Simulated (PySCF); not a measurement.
# Unknown compound

An unknown has the formula C4H9NO. Its calculated NMR data are:

1H NMR (600 MHz, computed): δ 3.31 (m, 4H), 2.60 (m, 4H), -0.08 (br s, 1H).

13C{1H} NMR (computed): δ 70.7 (2C), 48.5 (2C).

Computational details: geometry from PBE0-D3(BJ)/def2-SVP, J couplings at B3LYP/pcJ-1 (spin–dipole term only in couplings to heteroatoms), PBE0/pcSseg-1 with gauge-including orbitals, in PySCF 2.14 (averaged over atoms made equivalent by symmetry, fast rotation or ring inversion, single conformer, relativity neglected, no solvent model).

References, each an isolated molecule treated in the same way: 1H (σ = 31.27 ppm), 13C (σ = 184.41 ppm) vs TMS.

Q: Choose the structure that fits.
A. CCC(=O)NC
B. CCCC(N)=O
C. CC(C)C(N)=O
D. C1COCCN1

A: D. 

The formula gives 1 degree of unsaturation (1 ring in the answer). 2 carbon signals for 4 carbons: some carbons are equivalent by symmetry or fast rotation. Carbon types of the structure: 4 × CH2, leaving 1 H on heteroatoms. δC 70.7: sp3 CH2 bonded to O; pulled downfield by the heteroatom. δC 48.5: sp3 CH2 bonded to N; pulled downfield by the heteroatom. δH 3.31: hydrogen on an sp3 CH2 bonded to O; its carbon carries O, hence the downfield position. δH 2.60: hydrogen on an sp3 CH2 bonded to N; its carbon carries N, hence the downfield position. δH -0.08: hydrogen on an amine nitrogen; labile proton, position sensitive to the medium.

The others: CC(C)C(N)=O would give 3 carbon signals, not 2; CCC(=O)NC would give 4 carbon signals, not 2; CCCC(N)=O would give 4 carbon signals, not 2.

The OH or NH signal is concentration- and solvent-dependent in practice; the value given is the gas-phase one. Splittings below 1 Hz are ignored in the labels, and close J values are merged. Couplings among chemically equivalent protons are left out too, so labels in AA′BB′ or AA′XX′ sets are apparent multiplicities. Unscaled 3J(H,H) at this level run about 10 % above measured values. Shifts are as computed. Against solution values, carbons near 30 ppm lie about +2 ppm off and those near 130 ppm about +5 ppm. Of 1211 compounds with measured shifts, 218 miss one by over three times the rms of a fit or turn the order of signals round; such compounds aren't used in these exercises. Couplings to exchangeable protons are dropped.

Wall times with 15 atoms in the input: PBE0/pcSseg-1 NMR shielding (4 runs), 11 to 16 s each; B3LYP/pcJ-1 indirect spin-spin coupling, 19 s. They ran on one thread of various AMD EPYC, Arm Neoverse and Intel Xeon processors. This isn't a like-for-like benchmark. The hosts were shared, so the times are rough.
